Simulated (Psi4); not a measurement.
# CCSD(T)/6-31G(d) (spherical functions) run of C3H4F2 (SMILES C/C(F)=C\F)

Aim: the energy change on altering one bond length of C3H4F2 at CCSD(T)/6-31G* (spherical functions), from 2 runs. 

The calculation is run with Psi4 1.11.

1 further run of the same task is left out (set aside as unsound or not needed).

## Step 1: The system as given

The species is C3H4F2 (9 atoms), meant as a singlet with charge 0. As SMILES, `C/C(F)=C\F`. The coordinates come from a PBE0-D4/def2-TZVP relaxation.

Bond lengths: C1–C2 1.476 Å, C2–F3 1.346 Å, C2–C4 1.323 Å, C4–F5 1.339 Å, C1–H6 1.089 Å, C1–H7 1.093 Å, C1–H8 1.093 Å, C4–H9 1.082 Å. Some angles: C1–C2–F3 114.4°, C1–C2–C4 128.4°, F3–C2–C4 117.1°, C2–C4–F5 120.9°, C2–C1–H6 110.3°, C2–C1–H7 110.4°, C2–C1–H8 110.3°, C2–C4–H9 124.5°, F5–C4–H9 114.6°, H6–C1–H7 109.0°.

## Step 2: The energy at CCSD(T)/6-31G(d) (spherical functions)

c3h4f2.xyz reads:

```xyz
9
C3H4F2
C     -0.083600    -0.905600    -0.707100
C      0.463600     0.193800     0.110900
F      1.803900     0.306600     0.067200
C     -0.190800     1.061800     0.864700
F     -1.525900     1.018200     0.962800
H     -1.168900    -0.934100    -0.623300
H      0.324300    -1.864700    -0.376800
H      0.189000    -0.770100    -1.757300
H      0.276900     1.847900     1.441900
```

job.py reads:

```python
import psi4

psi4.set_memory(2200000000)
psi4.set_num_threads(1)
psi4.core.set_output_file('c3h4f2.out', False)

with open('c3h4f2.xyz') as f:
    atoms = ''.join(f.readlines()[2:])
molecule = psi4.geometry('0 1\n' + atoms + 'symmetry c1')

psi4.set_options({
    'basis': '6-31G*',
    'puream': True,
    'e_convergence': 1e-09,
    'd_convergence': 1e-08,
    'scf_type': 'pk',
    'num_frozen_docc': 5,
})

energy_value = psi4.energy('ccsd(t)')
print('E =', round(energy_value, 9))
```

Run with:

```
$ python job.py
```

c3h4f2.out:

```text
[...]
  Running in c1 symmetry.
[...]
  Nuclear repulsion =  172.975178843140895
[...]
  Multiplicity = 1
[...]
  Nalpha       = 20
  Nbeta        = 20
[...]
    Number of basis functions: 78
[...]
   @RHF iter   1:  -314.69712235396150   -7.35525e-01   4.48932e-03 DIIS/ADIIS
[...]
   @RHF iter  12:  -314.76485300891954   -3.18323e-12   7.30019e-09 DIIS
[...]
    Orbital Energies [Eh]
    ---------------------
    Doubly Occupied:
       1A    -26.307515     2A    -26.306717     3A    -11.329067
       4A    -11.316645     5A    -11.238880     6A     -1.626606
       7A     -1.621206     8A     -1.084065     9A     -0.973845
      10A     -0.818396    11A     -0.756117    12A     -0.729811
      13A     -0.703737    14A     -0.678568    15A     -0.662224
      16A     -0.615667    17A     -0.581191    18A     -0.567269
      19A     -0.542664    20A     -0.362845
[...]
  @RHF Final Energy:  -314.76485300891954
   => Energetics <=
    Nuclear Repulsion Energy =            172.9751788431408954
    One-Electron Energy =                -777.8339994058890170
    Two-Electron Energy =                 290.0939675538286338
    Total Energy =                       -314.7648530089195447
[...]
 Multipole Moments:
 ------------------------------------------------------------------------------------
     Multipole            Electronic (a.u.)      Nuclear  (a.u.)        Total (a.u.)
 ------------------------------------------------------------------------------------
 L = 1.  Multiply by 2.5417464519 to convert [e a0] to [Debye]
 Dipole X            :          0.7607158           -0.7884857           -0.0277699
 Dipole Y            :          3.3349210           -3.5230052           -0.1880842
 Dipole Z            :          2.5709282           -2.7174307           -0.1465025
 Magnitude           :                                                    0.2400204
[...]
      * MP2 total energy                      = -315.478196414648835
[...]
      * CCSD total energy                     = -315.510749018964361
[...]
      * CCSD(T) total energy                  = -315.531320787155380
```

On the terminal:

```text
E = -315.531320787
```

Wall time 21 s (1 thread of Intel Xeon 6975P-C (Granite Rapids), shared host); peak memory 0.4 GiB.

## Step 3: The distorted shape at the same level

c3h4f2.in reads:

```
memory 2200 MB

molecule {
  0 1
  C
  C 1 1.475545
  F 2 1.345748 1 114.44347
  C 2 1.5213 3 117.14211 1 -179.99981
  F 4 1.339409 2 120.89606 3 -179.99975
  H 1 1.088903 2 110.27073 3 -179.93651
  H 1 1.093322 6 109.00429 2 121.28597
  H 1 1.093431 6 109.00441 7 117.43614
  H 4 1.081599 5 114.55692 2 179.9961
  symmetry c1
  no_reorient
  no_com
}

set puream true
set e_convergence 1e-09
set d_convergence 1e-08
set scf_type pk
set num_frozen_docc 5

energy_value, wavefunction = energy("ccsd(t)/6-31G*", return_wfn=True)
```

Run with:

```
$ psi4 c3h4f2.in c3h4f2.out -n 1
```

c3h4f2.out:

```text
[...]
  Running in c1 symmetry.
[...]
  Nuclear repulsion =  167.020981953439986
[...]
  Multiplicity = 1
[...]
  Nalpha       = 20
  Nbeta        = 20
[...]
    Number of basis functions: 78
[...]
   @RHF iter   1:  -314.65043160090391   -1.01168e+00   4.65141e-03 ADIIS/DIIS
[...]
   @RHF iter  13:  -314.72177400804304   -3.29692e-12   5.90921e-09 DIIS
[...]
    Orbital Energies [Eh]
    ---------------------
    Doubly Occupied:
       1A    -26.314737     2A    -26.312327     3A    -11.361099
       4A    -11.344621     5A    -11.244014     6A     -1.629563
       7A     -1.624748     8A     -1.057613     9A     -0.948171
      10A     -0.826039    11A     -0.744587    12A     -0.724361
      13A     -0.700440    14A     -0.682585    15A     -0.671365
      16A     -0.623997    17A     -0.583763    18A     -0.570136
      19A     -0.528429    20A     -0.322979
[...]
  @RHF Final Energy:  -314.72177400804304
   => Energetics <=
    Nuclear Repulsion Energy =            167.0209819534399855
    One-Electron Energy =                -765.8543699068472961
    Two-Electron Energy =                 284.1116139453642404
    Total Energy =                       -314.7217740080430417
[...]
 Multipole Moments:
 ------------------------------------------------------------------------------------
     Multipole            Electronic (a.u.)      Nuclear  (a.u.)        Total (a.u.)
 ------------------------------------------------------------------------------------
 L = 1.  Multiply by 2.5417464519 to convert [e a0] to [Debye]
 Dipole X            :         -0.0001895            0.0002011            0.0000116
 Dipole Y            :          0.9369503           -1.0404855           -0.1035352
 Dipole Z            :          4.2421567           -4.5187690           -0.2766123
 Magnitude           :                                                    0.2953539
[...]
      * MP2 total energy                      = -315.450440162497387
[...]
      * CCSD total energy                     = -315.481410203280348
[...]
      * CCSD(T) total energy                  = -315.505324461519763
[...]
```

Wall time 20 s (1 thread of Intel Xeon 6975P-C (Granite Rapids), shared host); peak memory 0.41 GiB.

## Step 4: What came out

Level: CCSD(T)/6-31G* (spherical functions), 5 core orbitals frozen.

```
                                                         quantity          value
                                        first shape: total energy  -315.53132 Eh
                 first shape: HOMO energy (Hartree–Fock orbitals)       -9.87 eV
                 first shape: LUMO energy (Hartree–Fock orbitals)        5.15 eV
               first shape: HOMO–LUMO gap (Hartree–Fock orbitals)       15.02 eV
         first shape: correlation energy (5 core orbitals frozen)     -766.5 mEh
                                      first shape: (T) correction     -20.57 mEh
                                       first shape: T1 diagnostic          0.012
                                    distorted shape: total energy  -315.50532 Eh
             distorted shape: HOMO energy (Hartree–Fock orbitals)       -8.79 eV
             distorted shape: LUMO energy (Hartree–Fock orbitals)        3.91 eV
           distorted shape: HOMO–LUMO gap (Hartree–Fock orbitals)       12.70 eV
     distorted shape: correlation energy (5 core orbitals frozen)     -783.6 mEh
                                  distorted shape: (T) correction     -23.91 mEh
                                   distorted shape: T1 diagnostic          0.013
energy change with the C2–C4 bond stretched from 1.323 to 1.521 Å       0.707 eV
```

**Reading.** With the C2–C4 bond stretched from 1.323 to 1.521 Å the energy rises by 0.71 eV (68.3 kJ/mol). The first shape isn't relaxed at this level, so the change isn't measured from a minimum. The triples (first shape) make up 2.7 % of the correlation energy. The triples (distorted shape) make up 3.1 % of the correlation energy.
